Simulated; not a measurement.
Saddle point of CH₃FOS, closed shell (CH₂OS ([O][CH][SH]) + HF → CH₂OS ([OH][CH][S]) + HF; bonds formed: H1–F7, O5–H6; bonds broken: H1–S2, H6–F7), PBE0-D4/def2-TZVP structure:

H1  (-0.485, -1.254, -0.124)
S2  (0.991, -1.063, -0.493)
C3  (0.793, 0.563, -0.103)
H4  (1.659, 1.222, -0.207)
O5  (-0.272, 1.090, 0.300)
H6  (-1.080, 0.251, 0.350)
F7  (-1.605, -0.808, 0.278)
(Å)

Energies are electronic, without zero-point energy. Barriers and step energies count from the start structure reached by relaxing down the imaginary mode; all methods use the PBE0-D4 structures, on which another method's saddle can fall below an end. Basis: def2-TZVPP, with def2-QZVPP for the basis limit; cores frozen in the correlated methods. B3LYP uses VWN-RPA correlation. Extrapolation: Hartree–Fock as exp(−7.88 √X), correlation as X^−2.97.

| method | barrier (eV) | step energy (eV) |
| --- | --- | --- |
| SPW92 | -0.093 | -0.141 |
| PBE-D4 | 0.239 | -0.004 |
| BLYP-D4 | 0.384 | 0.061 |
| r2SCAN-D4 | 0.304 | 0.006 |
| B97M-V | 0.534 | 0.055 |
| PBE0-D4 | 0.387 | -0.006 |
| B3LYP-D4 | 0.481 | 0.049 |
| r2SCAN0-D4 | 0.421 | -0.003 |
| BHLYP-D4 | 0.661 | 0.062 |
| CAM-B3LYP-D4 | ? | 0.044 |
| wB97X-V | ? | 0.064 |
| wB97M-V | 0.518 | 0.013 |
| B2PLYP | 0.513 | 0.043 |
| PBE-QIDH | 0.484 | 0.002 |
| RPA on PBE | ? | 0.057 |
| HF | 1.110 | 0.173 |
| MP2 | 0.504 | 0.018 |
| CCSD | 0.686 | 0.074 |
| CCSD(T) | 0.575 | 0.041 |

(1) Fill in the withheld barriers. (Judge from chemistry; the value comes from the calculation.)

No T1 diagnostic of these runs exceeds 0.019.

Answers

(1) The calculation gives: CAM-B3LYP-D4 0.476; wB97X-V 0.519; RPA on PBE 0.531 eV. Each is the energy of the saddle less that of the start structure, by the same method.

For comparison, the barrier by CCSD(T) at an estimated basis limit (MP2 extrapolated from triple and quadruple zeta, plus CCSD(T) − MP2 in triple zeta) is 0.573 eV.

Labels in which every atom is bracketed show which atoms are joined, not bond orders.

For scale, one of the runs: CCSD(T)/def2-TZVPP, 177 basis functions, launched by `dft run in.yaml --threads 2 --pin off --events-out ev --progress --plain --max-ram 4352MiB`. The run took 41 s on 2 CPU threads of an Arm Neoverse V2 (shared host), with 1.7 GiB of host memory at its peak.
